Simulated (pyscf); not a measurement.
Structures and frequencies: ωB97X-D3(BJ)/def2-SVP in PySCF. MP2 and CC: frozen core, UHF for open shells. ΔMP2 is the change of the MP2 total energy from the triple- to the quadruple-zeta basis.

For the elementary gas-phase step H₂N–SiH₂–NH₂ + hydrogen fluoride (HF) → ammonia (NH₃) + H₂N–SiH₂–F (singlet surface; N–Si, F–H broken, H–N, F–Si formed), what barrier and reaction energy does CCSD(T)/def2-TZVPP + ΔMP2(QZVPP) give, measured from the separated reactants?

ΔE‡ = 8.8 kcal/mol, ΔE = -22.3 kcal/mol. Zero-point energy shifts the barrier by +1.3 kcal/mol. It is a four-centre exchange, with an imaginary mode of 667i cm⁻¹. On the reactant side the descent ends in a bound adduct, 10.4 kcal/mol under the separated species and 15.6 kcal/mol under the saddle at ωB97X-D3(BJ)/def2-TZVP. On the product side the descent ends in an adduct with a N–Si contact, 12.4 kcal/mol over the separated species and 15.5 kcal/mol under the saddle at ωB97X-D3(BJ)/def2-TZVP. What is counted as broken (N–Si) persists as a longer contact in the product adduct; parting that adduct is a step of its own. At ωB97X-D3(BJ)/def2-TZVP the barrier from the zero used here is 5.2 kcal/mol. This is the saddle that the search found; another between the same sides may lie lower. The CCSD(T) − MP2 part came from the unnamed code, without density fitting, on the same reference.
